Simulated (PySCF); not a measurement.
Gas-phase reaction: 5 CHCl2 + C3H5 (allyl) ⇌ 3 t-C2H2Cl2 + 2 CH2Cl2

Computed with PySCF (xtb for GFN2) and rigid-rotor harmonic-oscillator thermochemistry at 1 bar. S°(298 K) at PBE0/def2-TZVP differs from the NASA 1993 table for C3H5 (allyl) (-17 J/mol/K); whether the harmonic model or the table's entry is off was not settled. † marks an energy on the PBE0/def2-TZVP geometry and frequencies; other levels use their own. MP2 freezes the core. Open shells (unrestricted): CHCl2 (multiplicity 2), C3H5 (allyl) (multiplicity 2); the rest are closed-shell singlets. GFN2 has no spin-polarisation term. B3LYP is the form with VWN-RPA correlation. CHCl2: computed as isolated molecules; such fragments, hydroxides, amides, oligomers or adducts are transient or little studied in the gas. MP2 isn't extrapolated to the basis-set limit; its ΔH°(298 K) is -848.9 kJ in def2-SVP and -874.4 kJ in def2-TZVPP. The harmonic model lacks anharmonicity and excited electronic states, which grow with temperature; levels with a mode under 35 cm⁻¹ are left out. Warning, spin contamination: C3H5 (allyl) (MP2/def2-TZVPP†).

```csv
level,"ΔE electronic, kJ","ΔH°(298 K), kJ","ΔS°(298 K), J/K","ΔG°(1600 K), kJ"
B3LYP/def2-TZVP†,-748,-711,-257,-286
BLYP/def2-TZVP†,-740,-704,-257,-278
GFN2-xTB,-967,-939,-246,-537
MP2/def2-TZVPP†,-911,-874,-257,-449
PBE/def2-SVP,-767,-736,-253,-321
PBE/def2-TZVP†,-756,-720,-257,-295
PBE0/def2-TZVP,-745,-709,-257,-283
ωB97X-V/def2-TZVP†,-790,-754,-257,-328
```
ΔH° is lowest at GFN2-xTB and highest at BLYP/def2-TZVP†. No reference value is set beside these.
